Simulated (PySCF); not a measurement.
PySCF job for oxygen (O₂), SMILES O=O (connectivity only; charge and spin as stated), neutral, multiplicity 3, PBE/def2-TZVPD. Geometry optimised at PBE0-D3(BJ)/def2-TZVPD.

```python
import numpy as np
from pyscf import gto, scf, dft, lo
from pyscf.data import radii
from pyscf.prop.polarizability import uks as pol

mol = gto.M(
    atom='''
    O     0.00000000    0.00000000   -0.59629839
    O     0.00000000    0.00000000    0.59629839
    ''',
    basis='def2-TZVPD',
    charge=0,
    spin=2,
    max_memory=1600,
    verbose=4,
)
mf = dft.UKS(mol, xc='pbe').density_fit(auxbasis='def2-universal-jkfit')
mf.grids.level = 3
mf.conv_tol = 1e-10
mf.max_cycle = 100
mf.kernel()
fine, coarse = mf.grids, dft.Grids(mol).set(level=1).build(with_non0tab=True)
for _ in range(3):  # follow internal instabilities
    mf.grids = coarse
    mo, _, stable, _ = mf.stability(return_status=True, nroots=4)
    mf.grids = fine
    if stable:
        break
    mf.kernel(mf.make_rdm1(mo, mf.mo_occ))
mf.analyze()

# [left out here: the lines that compute and print the populations, bond orders and multipoles]
```

Log of the run:

```
[...]
MO #10  energy= 0.0334964539285343 | 0.0444691495812861 occ= 0 | 0
MO #11  energy= 0.0352691641665264 | 0.0458429540766046 occ= 0 | 0
MO #12  energy= 0.0606924064633081 | 0.069680879589483  occ= 0 | 0
MO #13  energy= 0.060692406463371  | 0.069680879589529  occ= 0 | 0
MO #14  energy= 0.109760897557831  | 0.114135568371826  occ= 0 | 0
MO #15  energy= 0.115270726791335  | 0.127387079677447  occ= 0 | 0
MO #16  energy= 0.11527072679134   | 0.127387079677503  occ= 0 | 0
MO #17  energy= 0.162235622974215  | 0.189352318813661  occ= 0 | 0
MO #18  energy= 0.258988354082069  | 0.277534853998895  occ= 0 | 0
MO #19  energy= 0.284892369777347  | 0.295871189004434  occ= 0 | 0
MO #20  energy= 0.284892805225846  | 0.295871208418404  occ= 0 | 0
MO #21  energy= 0.384844428474032  | 0.390253489647364  occ= 0 | 0
MO #22  energy= 0.435133758400078  | 0.44892958364911   occ= 0 | 0
MO #23  energy= 0.435133758400091  | 0.452796275600812  occ= 0 | 0
MO #24  energy= 0.437487076867582  | 0.452796275600844  occ= 0 | 0
MO #25  energy= 0.441896504381525  | 0.45345005590264   occ= 0 | 0
MO #26  energy= 0.441896504381531  | 0.453450055902653  occ= 0 | 0
MO #27  energy= 0.459784716184998  | 0.476153197831166  occ= 0 | 0
MO #28  energy= 0.459785556359232  | 0.47615321544889   occ= 0 | 0
MO #29  energy= 0.497145275875062  | 0.520020647402599  occ= 0 | 0
MO #30  energy= 0.49714527587509   | 0.520020647402689  occ= 0 | 0
MO #31  energy= 0.581001998896902  | 0.600088312258393  occ= 0 | 0
MO #32  energy= 0.743079573500204  | 0.758747402592206  occ= 0 | 0
MO #33  energy= 0.859355100426072  | 0.866992246941781  occ= 0 | 0
MO #34  energy= 0.859355100426218  | 0.885866364842779  occ= 0 | 0
MO #35  energy= 0.861059305181286  | 0.885866364842867  occ= 0 | 0
MO #36  energy= 1.17929073839995   | 1.20564380545021   occ= 0 | 0
MO #37  energy= 1.39307863709534   | 1.42667961087861   occ= 0 | 0
MO #38  energy= 1.39307888453952   | 1.42667961087873   occ= 0 | 0
MO #39  energy= 1.40225254660837   | 1.43659952907657   occ= 0 | 0
MO #40  energy= 1.40225254660846   | 1.43659967653114   occ= 0 | 0
MO #41  energy= 1.71712406935699   | 1.77769432929699   occ= 0 | 0
MO #42  energy= 1.71712443246962   | 1.77769464750045   occ= 0 | 0
MO #43  energy= 1.86286003331899   | 1.88892132050239   occ= 0 | 0
MO #44  energy= 2.05520933137233   | 2.09689842804285   occ= 0 | 0
MO #45  energy= 2.05520933137238   | 2.09689842804289   occ= 0 | 0
MO #46  energy= 2.30537177125129   | 2.32526042442158   occ= 0 | 0
MO #47  energy= 2.40852715510698   | 2.4746919251608    occ= 0 | 0
MO #48  energy= 2.40852715510699   | 2.47469192516085   occ= 0 | 0
MO #49  energy= 2.70126544271314   | 2.7444536581141    occ= 0 | 0
MO #50  energy= 2.91353781888473   | 2.97759624211306   occ= 0 | 0
MO #51  energy= 2.91353781888477   | 2.97759624211313   occ= 0 | 0
MO #52  energy= 3.03465232973322   | 3.05942574297816   occ= 0 | 0
MO #53  energy= 3.12693128085544   | 3.17593332671086   occ= 0 | 0
MO #54  energy= 4.14262122131445   | 4.17688915417667   occ= 0 | 0
MO #55  energy= 4.43720450730697   | 4.48232220631746   occ= 0 | 0
MO #56  energy= 4.43720555912869   | 4.48232322910479   occ= 0 | 0
MO #57  energy= 4.5771389660896    | 4.61061443014899   occ= 0 | 0
MO #58  energy= 4.57713896608962   | 4.610614430149     occ= 0 | 0
MO #59  energy= 4.75671235873327   | 4.8365223610337    occ= 0 | 0
MO #60  energy= 4.75671235873327   | 4.83652236103372   occ= 0 | 0
MO #61  energy= 4.89258880247581   | 4.93670915436567   occ= 0 | 0
MO #62  energy= 5.01233679970838   | 5.09643007668551   occ= 0 | 0
MO #63  energy= 5.01233679970846   | 5.09643007668561   occ= 0 | 0
MO #64  energy= 5.58824231106606   | 5.64936397169691   occ= 0 | 0
MO #65  energy= 5.5882425750569    | 5.64936493632753   occ= 0 | 0
MO #66  energy= 6.03334802347613   | 6.1435864052261    occ= 0 | 0
MO #67  energy= 6.03336352453559   | 6.14359959044489   occ= 0 | 0
MO #68  energy= 6.16026710927381   | 6.22220503335389   occ= 0 | 0
MO #69  energy= 6.16026710927387   | 6.22220503335393   occ= 0 | 0
MO #70  energy= 6.20740908117661   | 6.3133335192366    occ= 0 | 0
MO #71  energy= 6.2074242836253    | 6.31334686979917   occ= 0 | 0
MO #72  energy= 6.33859687512086   | 6.38119853431704   occ= 0 | 0
MO #73  energy= 6.36242545933303   | 6.42042184867377   occ= 0 | 0
MO #74  energy= 6.36242545933308   | 6.42042184867383   occ= 0 | 0
MO #75  energy= 7.11486528849898   | 7.15621248979921   occ= 0 | 0
MO #76  energy= 7.11486528849904   | 7.15621248979922   occ= 0 | 0
MO #77  energy= 7.33075297527585   | 7.36259455220724   occ= 0 | 0
MO #78  energy= 8.51819790020162   | 8.55782032583039   occ= 0 | 0
MO #79  energy= 42.9597623610004   | 42.9889841187014   occ= 0 | 0
MO #80  energy= 43.5771666639991   | 43.6064892510735   occ= 0 | 0

To work with the spin densities directly, `use mulliken_meta_spin()` only printing them here.

 ** Mulliken spin pop alpha/beta on meta-lowdin orthogonal AOs **
 ** Mulliken Spin Density (per AO)  **
spin_pop of  0 O 1s       -0.00001
spin_pop of  0 O 2s        0.01043
spin_pop of  0 O 3s       -0.00036
spin_pop of  0 O 4s       -0.00017
spin_pop of  0 O 5s       -0.00002
spin_pop of  0 O 6s        0.00001
spin_pop of  0 O 2px       0.49722
spin_pop of  0 O 2py       0.49722
spin_pop of  0 O 2pz      -0.01032
spin_pop of  0 O 3px       0.00271
spin_pop of  0 O 3py       0.00271
spin_pop of  0 O 3pz       0.00039
spin_pop of  0 O 4px      -0.00003
spin_pop of  0 O 4py      -0.00003
spin_pop of  0 O 4pz       0.00007
spin_pop of  0 O 5px       0.00005
spin_pop of  0 O 5py       0.00005
spin_pop of  0 O 5pz      -0.00001
spin_pop of  0 O 3dxy      0.00000
spin_pop of  0 O 3dyz     -0.00045
spin_pop of  0 O 3dz^2     0.00002
spin_pop of  0 O 3dxz     -0.00045
spin_pop of  0 O 3dx2-y2    0.00000
spin_pop of  0 O 4dxy     -0.00000
spin_pop of  0 O 4dyz      0.00018
spin_pop of  0 O 4dz^2     0.00008
spin_pop of  0 O 4dxz      0.00018
spin_pop of  0 O 4dx2-y2    0.00000
spin_pop of  0 O 5dxy      0.00000
spin_pop of  0 O 5dyz      0.00040
spin_pop of  0 O 5dz^2     0.00002
spin_pop of  0 O 5dxz      0.00040
spin_pop of  0 O 5dx2-y2    0.00000
spin_pop of  0 O 4f-3      0.00000
spin_pop of  0 O 4f-2     -0.00000
spin_pop of  0 O 4f-1     -0.00008
spin_pop of  0 O 4f+0     -0.00012
spin_pop of  0 O 4f+1     -0.00008
spin_pop of  0 O 4f+2     -0.00000
spin_pop of  0 O 4f+3      0.00000
spin_pop of  1 O 1s       -0.00001
spin_pop of  1 O 2s        0.01043
spin_pop of  1 O 3s       -0.00036
spin_pop of  1 O 4s       -0.00017
spin_pop of  1 O 5s       -0.00002
spin_pop of  1 O 6s        0.00001
spin_pop of  1 O 2px       0.49722
spin_pop of  1 O 2py       0.49722
spin_pop of  1 O 2pz      -0.01032
spin_pop of  1 O 3px       0.00271
spin_pop of  1 O 3py       0.00271
spin_pop of  1 O 3pz       0.00039
spin_pop of  1 O 4px      -0.00003
spin_pop of  1 O 4py      -0.00003
spin_pop of  1 O 4pz       0.00007
spin_pop of  1 O 5px       0.00005
spin_pop of  1 O 5py       0.00005
spin_pop of  1 O 5pz      -0.00001
spin_pop of  1 O 3dxy      0.00000
spin_pop of  1 O 3dyz     -0.00045
spin_pop of  1 O 3dz^2     0.00002
spin_pop of  1 O 3dxz     -0.00045
spin_pop of  1 O 3dx2-y2    0.00000
spin_pop of  1 O 4dxy      0.00000
spin_pop of  1 O 4dyz      0.00018
spin_pop of  1 O 4dz^2     0.00008
spin_pop of  1 O 4dxz      0.00018
spin_pop of  1 O 4dx2-y2    0.00000
spin_pop of  1 O 5dxy      0.00000
spin_pop of  1 O 5dyz      0.00040
spin_pop of  1 O 5dz^2     0.00002
spin_pop of  1 O 5dxz      0.00040
spin_pop of  1 O 5dx2-y2    0.00000
spin_pop of  1 O 4f-3      0.00000
spin_pop of  1 O 4f-2     -0.00000
spin_pop of  1 O 4f-1     -0.00008
spin_pop of  1 O 4f+0     -0.00012
spin_pop of  1 O 4f+1     -0.00008
spin_pop of  1 O 4f+2     -0.00000
spin_pop of  1 O 4f+3      0.00000
 ** Mulliken Spin Density (per atom)  **
spin density of  0 O =      1.00000
spin density of  1 O =      1.00000
 ** Mulliken pop alpha/beta on meta-lowdin orthogonal AOs **
 ** Mulliken pop       alpha | beta **
pop of  0 O 1s        0.99996 | 0.99997
pop of  0 O 2s        0.89835 | 0.88791
pop of  0 O 3s        0.00816 | 0.00852
pop of  0 O 4s        0.00048 | 0.00065
pop of  0 O 5s        0.00002 | 0.00004
pop of  0 O 6s        0.00003 | 0.00002
pop of  0 O 2px       0.99392 | 0.49670
pop of  0 O 2py       0.99392 | 0.49670
pop of  0 O 2pz       0.58359 | 0.59391
pop of  0 O 3px       0.00361 | 0.00090
pop of  0 O 3py       0.00361 | 0.00090
pop of  0 O 3pz       0.00382 | 0.00343
pop of  0 O 4px       0.00006 | 0.00009
pop of  0 O 4py       0.00006 | 0.00009
pop of  0 O 4pz       0.00028 | 0.00021
pop of  0 O 5px       0.00006 | 0.00002
pop of  0 O 5py       0.00006 | 0.00002
pop of  0 O 5pz       0.00014 | 0.00014
pop of  0 O 3dxy      0.00000 | 0.00000
pop of  0 O 3dyz      0.00154 | 0.00199
pop of  0 O 3dz^2     0.00419 | 0.00417
pop of  0 O 3dxz      0.00154 | 0.00199
pop of  0 O 3dx2-y2    0.00000 | 0.00000
pop of  0 O 4dxy      0.00000 | 0.00000
pop of  0 O 4dyz      0.00019 | 0.00001
pop of  0 O 4dz^2     0.00047 | 0.00040
pop of  0 O 4dxz      0.00019 | 0.00001
pop of  0 O 4dx2-y2    0.00000 | 0.00000
pop of  0 O 5dxy      0.00000 | 0.00000
pop of  0 O 5dyz      0.00053 | 0.00013
pop of  0 O 5dz^2     0.00005 | 0.00003
pop of  0 O 5dxz      0.00053 | 0.00013
pop of  0 O 5dx2-y2    0.00000 | 0.00000
pop of  0 O 4f-3      0.00000 | 0.00000
pop of  0 O 4f-2      0.00000 | 0.00000
pop of  0 O 4f-1      0.00009 | 0.00017
pop of  0 O 4f+0      0.00045 | 0.00057
pop of  0 O 4f+1      0.00009 | 0.00017
pop of  0 O 4f+2      0.00000 | 0.00000
pop of  0 O 4f+3      0.00000 | 0.00000
pop of  1 O 1s        0.99996 | 0.99997
pop of  1 O 2s        0.89835 | 0.88791
pop of  1 O 3s        0.00816 | 0.00852
pop of  1 O 4s        0.00048 | 0.00065
pop of  1 O 5s        0.00002 | 0.00004
pop of  1 O 6s        0.00003 | 0.00002
pop of  1 O 2px       0.99392 | 0.49670
pop of  1 O 2py       0.99392 | 0.49670
pop of  1 O 2pz       0.58359 | 0.59391
pop of  1 O 3px       0.00361 | 0.00090
pop of  1 O 3py       0.00361 | 0.00090
pop of  1 O 3pz       0.00382 | 0.00343
pop of  1 O 4px       0.00006 | 0.00009
pop of  1 O 4py       0.00006 | 0.00009
pop of  1 O 4pz       0.00028 | 0.00021
pop of  1 O 5px       0.00006 | 0.00002
pop of  1 O 5py       0.00006 | 0.00002
pop of  1 O 5pz       0.00014 | 0.00014
pop of  1 O 3dxy      0.00000 | 0.00000
pop of  1 O 3dyz      0.00154 | 0.00199
pop of  1 O 3dz^2     0.00419 | 0.00417
pop of  1 O 3dxz      0.00154 | 0.00199
pop of  1 O 3dx2-y2    0.00000 | 0.00000
pop of  1 O 4dxy      0.00000 | 0.00000
pop of  1 O 4dyz      0.00019 | 0.00001
pop of  1 O 4dz^2     0.00047 | 0.00040
pop of  1 O 4dxz      0.00019 | 0.00001
pop of  1 O 4dx2-y2    0.00000 | 0.00000
pop of  1 O 5dxy      0.00000 | 0.00000
pop of  1 O 5dyz      0.00053 | 0.00013
pop of  1 O 5dz^2     0.00005 | 0.00003
pop of  1 O 5dxz      0.00053 | 0.00013
pop of  1 O 5dx2-y2    0.00000 | 0.00000
pop of  1 O 4f-3      0.00000 | 0.00000
pop of  1 O 4f-2      0.00000 | 0.00000
pop of  1 O 4f-1      0.00009 | 0.00017
pop of  1 O 4f+0      0.00045 | 0.00057
pop of  1 O 4f+1      0.00009 | 0.00017
pop of  1 O 4f+2      0.00000 | 0.00000
pop of  1 O 4f+3      0.00000 | 0.00000
In total             9.00000 | 7.00000
 [note: PySCF takes these on meta-Lowdin orbitals]
 ** Mulliken atomic charges   ( Nelec_alpha | Nelec_beta ) **
charge of  0O =      0.00000  (     4.50000      3.50000 )
charge of  1O =     -0.00000  (     4.50000      3.50000 )
Dipole moment(X, Y, Z, Debye):  0.00000, -0.00000, -0.00000
Mulliken charges [ 0. -0.] spin [1. 1.]
lowdin charges [ 0. -0.] spin [1. 1.]
meta_lowdin charges [ 0. -0.] spin [1. 1.]
bond order O1-O2: Mayer 1.702, Wiberg (Lowdin) 3.617
dipole / D [ 0. -0. -0.] traceless quadrupole (Buckingham) / D A [[ 0.2567  0.      0.    ]
 [ 0.      0.2567 -0.    ]
 [ 0.     -0.     -0.5135]]
ESP charges [ 0. -0.]
Isotropic polarizability 10.8012169334
Polarizability anisotropy 6.71015443383
```

The calculation finished and met its thresholds.
